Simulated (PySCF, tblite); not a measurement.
# C3H5NO: Lewis adducts, NMR shifts

What do calculations give for the Lewis adducts, NMR shifts of C3H5NO (`C=CNC=O`)?

Programs: tblite 0.8.0 and PySCF 2.14.0, with routines of our own; each step states its level. All values are computed. Atoms count from 0.

### 1 The starting structure

10 atoms, charge 0, multiplicity 1; geometry from: start built from the parent or by distance geometry.

### 2 Geometry optimisation with GFN2-xTB

The job: settings as JSON, then the geometry in Å.

```
{"job": {"kind": "relax", "xc": "GFN2-xTB", "basis": "xTB"}, "charge": 0, "multiplicity": 1}
C     -1.767700     0.166100    -0.302200
C     -0.608000     0.206600     0.290700
N      0.570700    -0.199800    -0.313300
C      1.788200    -0.161700     0.267200
O      2.041500     0.169600     1.443400
H     -1.917400    -0.159100    -1.331200
H     -2.675700     0.495200     0.223600
H     -0.488200     0.542500     1.350600
H      0.508100    -0.516800    -1.277700
H      2.566300    -0.533300    -0.396200
```

Launch:

```bash
> OMP_NUM_THREADS=1 python redox_run.py task.json out
```

One launch serves the whole session: the jobs run in the order shown.

The log of the run:

```text
step      E/eV     max force
  0    -433.30802    3.060
  1    -433.33070    3.962
  2    -433.43114    0.603
  3    -433.43696    0.485
  4    -433.44162    0.191
  5    -433.44320    0.080
  6    -433.44359    0.064
  7    -433.44401    0.065
  8    -433.44440    0.061
  9    -433.44481    0.068
 10    -433.44518    0.065
 11    -433.44546    0.047
 12    -433.44561    0.034
 13    -433.44569    0.030
 14    -433.44577    0.028
 15    -433.44584    0.034
 16    -433.44590    0.025
 17    -433.44593    0.017
 18    -433.44596    0.018
 19    -433.44599    0.023
 20    -433.44604    0.026
 21    -433.44608    0.020
 22    -433.44611    0.019
 23    -433.44614    0.016
 24    -433.44617    0.021
 25    -433.44619    0.015
 26    -433.44620    0.006
```

Relaxation path:

```tsv
step	energy from step 0 (eV)	largest force (eV/Å)
0	0.0000	3.0597
1	-0.0227	3.9622
2	-0.1231	0.6032
3	-0.1289	0.4850
4	-0.1336	0.1905
5	-0.1352	0.0803
6	-0.1356	0.0640
7	-0.1360	0.0646
8	-0.1364	0.0609
9	-0.1368	0.0677
10	-0.1372	0.0647
11	-0.1374	0.0468
12	-0.1376	0.0335
13	-0.1377	0.0295
14	-0.1377	0.0279
15	-0.1378	0.0341
16	-0.1379	0.0246
17	-0.1379	0.0171
18	-0.1379	0.0184
19	-0.1380	0.0232
20	-0.1380	0.0259
21	-0.1381	0.0199
22	-0.1381	0.0191
23	-0.1381	0.0161
24	-0.1381	0.0205
25	-0.1382	0.0152
26	-0.1382	0.0057
```

Close pairs (by a distance rule), those that changed most:

```tsv
bond	before (Å)	after (Å)	change (Å)
C3–O4	1.248	1.203	-0.045
C1–H7	1.118	1.080	-0.038
C0–H6	1.100	1.073	-0.026
C0–C1	1.303	1.323	+0.020
C3–H9	1.088	1.106	+0.018
C0–H5	1.089	1.077	-0.012
N2–C3	1.349	1.357	+0.008
N2–H8	1.017	1.010	-0.007
```

The final coordinates are the input of the step that follows.

### 3 Infrared spectrum with GFN2-xTB

The job: settings as JSON, then the geometry in Å.

```
{"job": {"kind": "ir", "xc": "GFN2-xTB", "basis": "xTB"}, "charge": 0, "multiplicity": 1}
C     -1.786955     0.178147    -0.292775
C     -0.602291     0.198660     0.296122
N      0.575246    -0.197207    -0.325398
C      1.785012    -0.174474     0.289072
O      1.986507     0.182188     1.419785
H     -1.912947    -0.152916    -1.310319
H     -2.670524     0.493970     0.228070
H     -0.451614     0.525150     1.314339
H      0.505882    -0.514869    -1.281770
H      2.589449    -0.529342    -0.382180
```

The log of the run:

```text
mode    cm-1     km/mol
  1     129.8      0.28
  2     204.6     11.20
  3     295.3     24.87
  4     415.4      0.14
  5     602.3     90.25
  6     674.6      0.00
  7     754.0     17.12
  8     845.3     10.91
  9     920.3      0.65
 10     923.6      8.86
 11    1003.4     35.24
 12    1111.0      4.06
 13    1216.4     70.07
 14    1243.7     38.25
 15    1359.1     95.05
 16    1388.5     25.62
 17    1427.3    125.34
 18    1701.5     65.91
 19    1765.1    676.59
 20    2775.1    146.62
 21    3095.3      0.93
 22    3108.7     25.59
 23    3163.8     17.42
 24    3427.1      3.32
ZPE 200.680  H(298)-E 217.450  G(298)-E 126.510 kJ/mol  S 305.01 J/(mol K)
```

Hardware: 1 thread of Intel Xeon 6975P-C, shared host.

Which atoms move in the most intense modes:

```tsv
cm⁻¹	km/mol	atoms
602	90.2	H8 81 %, N2 11 %
1216	70.1	H8 40 %, C1 30 %, N2 10 %
1244	38.2	H7 75 %
1359	95.0	H5 22 %, N2 22 %, H6 21 %, H8 15 %
1427	125.3	H6 24 %, H5 22 %, N2 22 %, H8 13 %
1702	65.9	C1 51 %, C0 39 %
1765	676.6	C3 61 %, O4 35 %
2775	146.6	H9 94 %
```

### 4 Relaxing the molecule at PBE0-D3(BJ)/ma-def2-SVP

Settings changed since step 3:

```diff
@@ -1,2 +1,2 @@
-{"job": {"kind": "ir", "xc": "GFN2-xTB", "basis": "xTB"}, "charge": 0, "multiplicity": 1}
+{"job": {"xc": "PBE0", "basis": "ma-def2-SVP", "d3": "d3bj", "grid": 1, "kind": "geom"}, "charge": 0, "multiplicity": 1}
 C     -1.786955     0.178147    -0.292775
```

The log of the run:

```text
step   0  E = -246.84145582  max force = 0.011456
step   1  E = -246.84257341  max force = 0.002502
step   2  E = -246.84259218  max force = 0.000428
step   3  E = -246.84259310  max force = 0.000226
optimisation converged
```

Wall time 9.3 s (1 thread of Intel Xeon 6975P-C, shared host).

The steps of the relaxation:

```tsv
step	energy from step 0 (eV)	largest force component (eV/Å)
0	0.0000	0.5891
1	-0.0304	0.1287
2	-0.0309	0.0220
3	-0.0309	0.0116
```

Distances of close pairs at the start and the end, largest changes first:

```tsv
bond	before (Å)	after (Å)	change (Å)
C0–H6	1.073	1.090	+0.017
C0–H5	1.077	1.094	+0.016
C0–C1	1.323	1.337	+0.014
C1–H7	1.080	1.093	+0.013
N2–C3	1.357	1.368	+0.010
C3–H9	1.106	1.114	+0.008
C3–O4	1.203	1.208	+0.005
N2–H8	1.010	1.013	+0.003
```

The end geometry stands in the next job.

```tsv
at the end point	value
point group (found at 0.08 Å tolerance)	Cs
rotational constants (GHz, main isotopes)	20.045, 2.960, 2.579
dipole moment (D)	3.60
```

### 5 Harmonic vibrations (C₃H₅NO): PBE0-D3(BJ)/ma-def2-SVP

The job: settings as JSON, then the geometry in Å.

```
{"job": {"xc": "PBE0", "basis": "ma-def2-SVP", "d3": "d3bj", "grid": 2, "kind": "hessian"}, "charge": 0, "multiplicity": 1}
C     -1.806026     0.195549    -0.291848
C     -0.601201     0.200633     0.288091
N      0.576875    -0.199385    -0.331203
C      1.797022    -0.193403     0.286355
O      1.994533     0.152821     1.426269
H     -1.957430    -0.133476    -1.323877
H     -2.680965     0.527471     0.267117
H     -0.446898     0.527901     1.319158
H      0.538429    -0.514969    -1.293515
H      2.608873    -0.549725    -0.388076
```

The log of the run:

```text
coarse grid: 8512 points
cycle   1  E = -246.6710317545  dE =  7.466e-01  |g| = 7.861e-01  |ddm| = 3.642e+00
cycle   2  E = -246.1062118806  dE =  5.648e-01  |g| = 1.829e+00  |ddm| = 5.427e+00
cycle   3  E = -246.8012592701  dE = -6.950e-01  |g| = 1.324e-01  |ddm| = 4.603e+00
cycle   4  E = -246.8040464401  dE = -2.787e-03  |g| = 8.521e-02  |ddm| = 2.208e-01
cycle   5  E = -246.8057642569  dE = -1.718e-03  |g| = 1.683e-02  |ddm| = 1.050e-01
cycle   6  E = -246.8058321387  dE = -6.788e-05  |g| = 6.063e-03  |ddm| = 2.241e-02
cycle   7  E = -246.8058402415  dE = -8.103e-06  |g| = 2.231e-03  |ddm| = 8.038e-03
final grid: 82688 points
cycle   8  E = -246.8425801076  dE =  1.762e-06  |g| = 1.214e-02  |ddm| = 3.343e-02
cycle   9  E = -246.8424837654  dE =  9.634e-05  |g| = 2.491e-02  |ddm| = 3.978e-02
cycle  10  E = -246.8426107275  dE = -1.270e-04  |g| = 1.618e-03  |ddm| = 2.942e-02
cycle  11  E = -246.8426113313  dE = -6.038e-07  |g| = 1.967e-04  |ddm| = 1.871e-03
cycle  12  E = -246.8426113388  dE = -7.414e-09  |g| = 9.843e-05  |ddm| = 2.659e-04
cycle  13  E = -246.8426113407  dE = -1.943e-09  |g| = 2.735e-05  |ddm| = 1.003e-04
cycle  14  E = -246.8426113409  dE = -1.730e-10  |g| = 1.040e-05  |ddm| = 4.841e-05
cycle  15  E = -246.8426113409  dE = -3.018e-11  |g| = 2.063e-06  |ddm| = 1.521e-05
converged SCF energy = -246.8426113409

mode    cm-1
  1     135.1
  2     223.5
  3     314.5
  4     430.2
  5     611.0
  6     715.2
  7     814.8
  8     870.6
  9     919.8
 10    1019.9
 11    1022.3
 12    1143.1
 13    1267.8
 14    1300.5
 15    1393.9
 16    1428.2
 17    1529.5
 18    1743.0
 19    1847.1
 20    3002.0
 21    3175.7
 22    3235.8
 23    3290.6
 24    3653.3
ZPE 209.869  H(298)-E 226.237  G(298)-E 135.980 kJ/mol  S 302.72 J/(mol K)
```

Wall time 1.8 min (1 thread of Intel Xeon 6975P-C, shared host); peak memory 1.6 GiB.

Zero-point energy 209.87 kJ/mol (xTB gave 200.68).

### 6 Single point (C3H5NO): wB97X-D3(BJ)/ma-def2-TZVP

Geometry: PBE0-D3(BJ)/ma-def2-SVP.

Settings changed since step 5:

```diff
@@ -1,2 +1,2 @@
-{"job": {"xc": "PBE0", "basis": "ma-def2-SVP", "d3": "d3bj", "grid": 2, "kind": "hessian"}, "charge": 0, "multiplicity": 1}
+{"job": {"kind": "sp", "xc": "wB97X", "basis": "ma-def2-TZVP", "d3": "d3bj", "grid": 2}, "charge": 0, "multiplicity": 1}
 C     -1.806026     0.195549    -0.291848
```

The log of the run:

```text
coarse grid: 8512 points
cycle   1  E = -247.3227492999  dE =  9.286e-01  |g| = 8.683e-01  |ddm| = 2.359e+00
cycle   2  E = -247.1665366634  dE =  1.562e-01  |g| = 1.331e+00  |ddm| = 2.204e+00
cycle   3  E = -247.4810900939  dE = -3.146e-01  |g| = 6.133e-02  |ddm| = 1.394e+00
cycle   4  E = -247.4818592455  dE = -7.692e-04  |g| = 4.063e-02  |ddm| = 8.186e-02
cycle   5  E = -247.4822099632  dE = -3.507e-04  |g| = 7.205e-03  |ddm| = 3.473e-02
cycle   6  E = -247.4822359157  dE = -2.595e-05  |g| = 2.445e-03  |ddm| = 1.615e-02
cycle   7  E = -247.4822393305  dE = -3.415e-06  |g| = 1.041e-03  |ddm| = 7.604e-03
final grid: 82688 points
cycle   8  E = -247.4713347215  dE = -3.529e-05  |g| = 4.854e-03  |ddm| = 4.432e-02
cycle   9  E = -247.4713328736  dE =  1.848e-06  |g| = 6.127e-03  |ddm| = 7.779e-03
cycle  10  E = -247.4713390532  dE = -6.180e-06  |g| = 4.781e-04  |ddm| = 4.724e-03
cycle  11  E = -247.4713391121  dE = -5.885e-08  |g| = 2.422e-04  |ddm| = 5.905e-04
cycle  12  E = -247.4713391302  dE = -1.815e-08  |g| = 6.620e-05  |ddm| = 3.592e-04
cycle  13  E = -247.4713391321  dE = -1.886e-09  |g| = 3.276e-05  |ddm| = 1.677e-04
converged SCF energy = -247.4713391321
```

Wall time 7.3 s (1 thread of Intel Xeon 6975P-C, shared host); peak memory 0.87 GiB.

### 7 Geometry optimisation with GFN2-xTB

This step treats C3H6NO−, `C=CNC[O-]`.

The job: settings as JSON, then the geometry in Å.

```
{"job": {"kind": "relax", "xc": "GFN2-xTB", "basis": "xTB"}, "charge": -1, "multiplicity": 1}
C     -1.789800     0.189400    -0.297100
C     -0.611900     0.209300     0.265100
N      0.594300    -0.207000    -0.328000
C      1.794500    -0.178800     0.265800
O      1.991300     0.149000     1.437600
H     -1.968400    -0.135200    -1.332700
H     -2.680500     0.533300     0.256100
H     -0.435500     0.536900     1.324200
H      0.547400    -0.521800    -1.294700
H      2.599500    -0.552400    -0.382800
H      1.539700    -1.191100     0.686000
```

The log of the run:

```text
step      E/eV     max force
  0    -448.28280   10.022
  1    -450.20464    6.286
  2    -451.12841    2.907
  3    -451.63990    1.526
  4    -451.76019    1.562
  5    -451.83018    0.836
  6    -451.85802    0.234
  7    -451.86123    0.194
  8    -451.86568    0.142
  9    -451.86695    0.111
 10    -451.86907    0.095
 11    -451.87007    0.109
 12    -451.87081    0.100
 13    -451.87136    0.068
 14    -451.87190    0.070
 15    -451.87232    0.059
 16    -451.87264    0.048
 17    -451.87288    0.041
 18    -451.87311    0.042
 19    -451.87336    0.054
 20    -451.87372    0.062
 21    -451.87428    0.080
 22    -451.87518    0.094
 23    -451.87644    0.108
 24    -451.87792    0.121
 25    -451.87929    0.092
 26    -451.88030    0.096
 27    -451.88134    0.098
 28    -451.88256    0.108
 29    -451.88374    0.116
 30    -451.88473    0.073
 31    -451.88545    0.067
 32    -451.88594    0.076
 33    -451.88626    0.102
 34    -451.88664    0.062
 35    -451.88694    0.038
 36    -451.88708    0.034
 37    -451.88726    0.038
 38    -451.88742    0.032
 39    -451.88751    0.018
 40    -451.88754    0.012
 41    -451.88756    0.012
 42    -451.88758    0.015
 43    -451.88761    0.013
 44    -451.88765    0.016
 45    -451.88768    0.019
 46    -451.88772    0.021
 47    -451.88778    0.019
 48    -451.88784    0.020
 49    -451.88790    0.027
 50    -451.88797    0.027
 51    -451.88805    0.023
 52    -451.88812    0.021
 53    -451.88816    0.015
 54    -451.88818    0.011
 55    -451.88819    0.010
```

Hardware: 1 thread of Intel Xeon 6975P-C, shared host.

Step by step: (not every step is listed)

```tsv
step	energy from step 0 (eV)	largest force (eV/Å)
0	0.0000	10.0216
1	-1.9218	6.2862
2	-2.8456	2.9072
3	-3.3571	1.5255
4	-3.4774	1.5617
5	-3.5474	0.8365
6	-3.5752	0.2344
7	-3.5784	0.1935
8	-3.5829	0.1417
12	-3.5880	0.1003
16	-3.5898	0.0484
20	-3.5909	0.0618
24	-3.5951	0.1212
28	-3.5998	0.1082
32	-3.6031	0.0762
36	-3.6043	0.0341
40	-3.6047	0.0115
44	-3.6048	0.0164
48	-3.6050	0.0201
50	-3.6052	0.0266
51	-3.6053	0.0234
52	-3.6053	0.0211
53	-3.6054	0.0149
54	-3.6054	0.0108
55	-3.6054	0.0095
```

Distances of close pairs at the start and the end, largest changes first:

```tsv
bond	before (Å)	after (Å)	change (Å)
N2–C3	1.339	1.545	+0.206
C1–N2	1.407	1.346	-0.061
C3–H9	1.099	1.152	+0.052
C1–H7	1.123	1.084	-0.038
C3–H10	1.125	1.160	+0.035
C0–C1	1.305	1.340	+0.034
C3–O4	1.233	1.266	+0.033
C0–H6	1.103	1.077	-0.026
```

The next job starts from the end point, and lists it.

### 8 Infrared spectrum with GFN2-xTB

The job: settings as JSON, then the geometry in Å.

```
{"job": {"kind": "ir", "xc": "GFN2-xTB", "basis": "xTB"}, "charge": -1, "multiplicity": 1}
C     -1.834259     0.227259    -0.293426
C     -0.591261     0.266341     0.205150
N      0.544660    -0.130906    -0.398935
C      1.810455    -0.415556     0.440624
O      1.877138     0.205031     1.541606
H     -2.048969    -0.188808    -1.267861
H     -2.670853     0.633094     0.250076
H     -0.386306     0.691247     1.181500
H      0.442681    -0.694310    -1.234822
H      2.633289    -0.188153    -0.332162
H      1.804119    -1.573630     0.507695
```

The log of the run:

```text
mode    cm-1     km/mol
  1      99.7      8.57
  2     140.3      0.80
  3     187.4      7.49
  4     376.7     10.46
  5     541.0     94.40
  6     642.2      7.66
  7     663.8     66.42
  8     675.3     60.27
  9     728.4    104.20
 10     985.3     20.28
 11    1005.8     13.49
 12    1049.8    115.98
 13    1201.4    200.50
 14    1242.3    127.92
 15    1255.7     22.65
 16    1301.4     44.35
 17    1364.2    333.64
 18    1379.8    194.00
 19    1459.3     50.35
 20    1516.4    198.68
 21    1698.5    336.95
 22    2033.4    684.87
 23    2302.3    544.08
 24    3033.7      8.59
 25    3047.7    129.35
 26    3087.1    124.30
 27    3355.0     67.19
ZPE 217.565  H(298)-E 235.846  G(298)-E 141.328 kJ/mol  S 317.01 J/(mol K)
```

The strongest bands and the atoms that carry them (share of the mass-weighted mode):

```tsv
cm⁻¹	km/mol	atoms
1201	200.5	H7 33 %, H8 25 %, N2 22 %
1364	333.6	C3 42 %, O4 39 %
1380	194.0	H9 30 %, H10 26 %, H5 12 %
1516	198.7	H10 45 %, H9 44 %
1698	336.9	C1 56 %, C0 29 %
2033	684.9	H10 63 %, H9 31 %
2302	544.1	H9 66 %, H10 32 %
3048	129.3	H5 63 %, H7 28 %
```

### 9 Optimising the geometry at PBE0-D3(BJ)/ma-def2-SVP

This step treats C₃H₆NO−, `C=CNC[O-]`.

Settings changed since step 8:

```diff
@@ -1,2 +1,2 @@
-{"job": {"kind": "ir", "xc": "GFN2-xTB", "basis": "xTB"}, "charge": -1, "multiplicity": 1}
+{"job": {"xc": "PBE0", "basis": "ma-def2-SVP", "d3": "d3bj", "grid": 1, "kind": "geom"}, "charge": -1, "multiplicity": 1}
 C     -1.834259     0.227259    -0.293426
```

The log of the run:

```text
step   0  E = -247.42935316  max force = 0.027672
step   1  E = -247.43165354  max force = 0.004565
step   2  E = -247.43173743  max force = 0.002027
step   3  E = -247.43175930  max force = 0.000801
step   4  E = -247.43177306  max force = 0.001070
step   5  E = -247.43178366  max force = 0.000416
optimisation converged
```

It took 15 s on 1 thread of Intel Xeon 6975P-C, shared host; peak memory 0.48 GiB.

The steps of the relaxation:

```tsv
step	energy from step 0 (eV)	largest force component (eV/Å)
0	0.0000	1.4230
1	-0.0626	0.2347
2	-0.0649	0.1042
3	-0.0655	0.0412
4	-0.0658	0.0550
5	-0.0661	0.0214
```

Close pairs (by a distance rule), those that changed most:

```tsv
bond	before (Å)	after (Å)	change (Å)
C3–O4	1.266	1.294	+0.028
C0–C1	1.340	1.366	+0.026
C3–H10	1.160	1.143	-0.017
C1–H7	1.084	1.100	+0.015
C0–H5	1.081	1.096	+0.015
C0–H6	1.077	1.092	+0.015
N2–C3	1.545	1.532	-0.013
C3–H9	1.152	1.139	-0.012
```

The next job starts from the end point, and lists it.

```tsv
at the end point	value
point group (found at 0.08 Å tolerance)	C1
rotational constants (GHz, main isotopes)	16.001, 2.881, 2.483
```

### 10 Harmonic vibrations (C3H6NO−): PBE0-D3(BJ)/ma-def2-SVP

The job: settings as JSON, then the geometry in Å.

```
{"job": {"xc": "PBE0", "basis": "ma-def2-SVP", "d3": "d3bj", "grid": 2, "kind": "hessian"}, "charge": -1, "multiplicity": 1}
C     -1.885936     0.179009    -0.261047
C     -0.604893     0.184770     0.213041
N      0.511507    -0.279048    -0.365586
C      1.846205    -0.338855     0.384536
O      1.821327     0.252482     1.535324
H     -2.151758    -0.248598    -1.234671
H     -2.689159     0.617450     0.334177
H     -0.366030     0.616538     1.195697
H      0.436905    -0.778439    -1.245792
H      2.578526     0.080672    -0.380781
H      2.075607    -1.457982     0.404343
```

The log of the run:

```text
coarse grid: 9128 points
cycle   1  E = -247.2008929701  dE =  5.546e-01  |g| = 9.088e-01  |ddm| = 3.659e+00
cycle   2  E = -243.0346804828  dE =  4.166e+00  |g| = 3.003e+00  |ddm| = 1.323e+03
cycle   3  E = -247.3137919588  dE = -4.279e+00  |g| = 5.099e-01  |ddm| = 1.323e+03
cycle   4  E = -247.3721196975  dE = -5.833e-02  |g| = 2.958e-01  |ddm| = 1.121e+00
cycle   5  E = -247.3908482867  dE = -1.873e-02  |g| = 1.287e-01  |ddm| = 5.563e-01
cycle   6  E = -247.3944801449  dE = -3.632e-03  |g| = 3.843e-02  |ddm| = 1.881e-01
cycle   7  E = -247.3948058591  dE = -3.257e-04  |g| = 7.310e-03  |ddm| = 5.076e-02
cycle   8  E = -247.3948157358  dE = -9.877e-06  |g| = 2.573e-03  |ddm| = 8.883e-03
final grid: 88056 points
cycle   9  E = -247.4318044414  dE = -1.025e-05  |g| = 1.010e-02  |ddm| = 5.530e-02
cycle  10  E = -247.4317619119  dE =  4.253e-05  |g| = 1.766e-02  |ddm| = 5.161e-02
cycle  11  E = -247.4318252984  dE = -6.339e-05  |g| = 1.750e-03  |ddm| = 4.007e-02
cycle  12  E = -247.4318260405  dE = -7.421e-07  |g| = 1.790e-04  |ddm| = 3.076e-03
cycle  13  E = -247.4318260445  dE = -3.937e-09  |g| = 1.314e-04  |ddm| = 4.872e-04
cycle  14  E = -247.4318260485  dE = -3.992e-09  |g| = 2.755e-05  |ddm| = 3.073e-04
cycle  15  E = -247.4318260486  dE = -1.702e-10  |g| = 1.123e-05  |ddm| = 5.075e-05
cycle  16  E = -247.4318260487  dE = -2.996e-11  |g| = 1.168e-06  |ddm| = 2.019e-05
converged SCF energy = -247.4318260487

mode    cm-1
  1      49.2
  2     166.9
  3     220.2
  4     393.2
  5     470.8
  6     592.9
  7     691.4
  8     713.5
  9     753.3
 10     995.3
 11    1049.0
 12    1112.1
 13    1228.6
 14    1238.8
 15    1262.8
 16    1326.6
 17    1359.2
 18    1385.7
 19    1475.4
 20    1511.2
 21    1703.5
 22    2555.9
 23    2645.0
 24    3139.4
 25    3156.4
 26    3246.0
 27    3612.9
ZPE 227.620  H(298)-E 245.930  G(298)-E 151.454 kJ/mol  S 316.87 J/(mol K)
```

Wall time 1.9 min (1 thread of Intel Xeon 6975P-C, shared host); peak memory 1.7 GiB.

Zero-point energy 227.62 kJ/mol (xTB gave 217.56).

### 11 Single point (C3H6NO−): wB97X-D3(BJ)/ma-def2-TZVP

Geometry: PBE0-D3(BJ)/ma-def2-SVP.

Settings changed since step 10:

```diff
@@ -1,2 +1,2 @@
-{"job": {"xc": "PBE0", "basis": "ma-def2-SVP", "d3": "d3bj", "grid": 2, "kind": "hessian"}, "charge": -1, "multiplicity": 1}
+{"job": {"kind": "sp", "xc": "wB97X", "basis": "ma-def2-TZVP", "d3": "d3bj", "grid": 2}, "charge": -1, "multiplicity": 1}
 C     -1.885936     0.179009    -0.261047
```

The log of the run:

```text
coarse grid: 9128 points
cycle   1  E = -247.8818890948  dE =  6.824e-01  |g| = 9.581e-01  |ddm| = 2.398e+00
cycle   2  E = -247.6587654895  dE =  2.231e-01  |g| = 1.471e+00  |ddm| = 7.130e+01
cycle   3  E = -248.0738065975  dE = -4.150e-01  |g| = 1.069e-01  |ddm| = 6.940e+01
cycle   4  E = -248.0761081746  dE = -2.302e-03  |g| = 5.238e-02  |ddm| = 1.133e+00
cycle   5  E = -248.0767667688  dE = -6.586e-04  |g| = 7.739e-03  |ddm| = 5.201e-01
cycle   6  E = -248.0768005431  dE = -3.377e-05  |g| = 4.036e-03  |ddm| = 2.246e-01
cycle   7  E = -248.0768072087  dE = -6.666e-06  |g| = 1.414e-03  |ddm| = 5.421e-02
final grid: 88056 points
cycle   8  E = -248.0658960823  dE = -3.707e-05  |g| = 4.021e-03  |ddm| = 5.315e-02
cycle   9  E = -248.0658961392  dE = -5.693e-08  |g| = 4.232e-03  |ddm| = 8.263e-03
cycle  10  E = -248.0658991825  dE = -3.043e-06  |g| = 5.569e-04  |ddm| = 6.175e-03
cycle  11  E = -248.0658992603  dE = -7.777e-08  |g| = 2.429e-04  |ddm| = 2.397e-03
cycle  12  E = -248.0658992808  dE = -2.051e-08  |g| = 7.609e-05  |ddm| = 1.251e-03
cycle  13  E = -248.0658992839  dE = -3.037e-09  |g| = 3.425e-05  |ddm| = 6.281e-04
converged SCF energy = -248.0658992839
```

It took 8 s on 1 thread of Intel Xeon 6975P-C, shared host; peak memory 0.93 GiB.

### 12 Single point (C₃H₆NO−): wB97X-D3(BJ)/ma-def2-TZVP in dichloromethane

Geometry: PBE0-D3(BJ)/ma-def2-SVP.

Settings changed since step 11:

```diff
@@ -1,2 +1,2 @@
-{"job": {"kind": "sp", "xc": "wB97X", "basis": "ma-def2-TZVP", "d3": "d3bj", "grid": 2}, "charge": -1, "multiplicity": 1}
+{"job": {"kind": "sp", "xc": "wB97X", "basis": "ma-def2-TZVP", "d3": "d3bj", "grid": 2, "solvent": "dichloromethane"}, "charge": -1, "multiplicity": 1}
 C     -1.885936     0.179009    -0.261047
```

The log of the run:

```text
final grid: 88056 points
cycle   1  E = -248.1541210652  dE = -3.101e-03  |g| = 4.383e-02  |ddm| = 6.603e-01
cycle   2  E = -248.1543637528  dE = -2.427e-04  |g| = 4.639e-02  |ddm| = 1.760e-01
cycle   3  E = -248.1547390307  dE = -3.753e-04  |g| = 6.348e-03  |ddm| = 4.693e-02
cycle   4  E = -248.1547688491  dE = -2.982e-05  |g| = 3.658e-03  |ddm| = 4.044e-02
cycle   5  E = -248.1547752058  dE = -6.357e-06  |g| = 8.751e-04  |ddm| = 1.508e-02
cycle   6  E = -248.1547758077  dE = -6.018e-07  |g| = 5.494e-04  |ddm| = 2.973e-03
cycle   7  E = -248.1547759611  dE = -1.534e-07  |g| = 1.465e-04  |ddm| = 1.620e-03
cycle   8  E = -248.1547759834  dE = -2.230e-08  |g| = 4.794e-05  |ddm| = 8.836e-04
cycle   9  E = -248.1547759850  dE = -1.585e-09  |g| = 2.242e-05  |ddm| = 1.542e-04
converged SCF energy = -248.1547759850
```

It took 5.8 s on 1 thread of Intel Xeon 6975P-C, shared host; peak memory 1 GiB.

(Continued in part 2 of 2.)
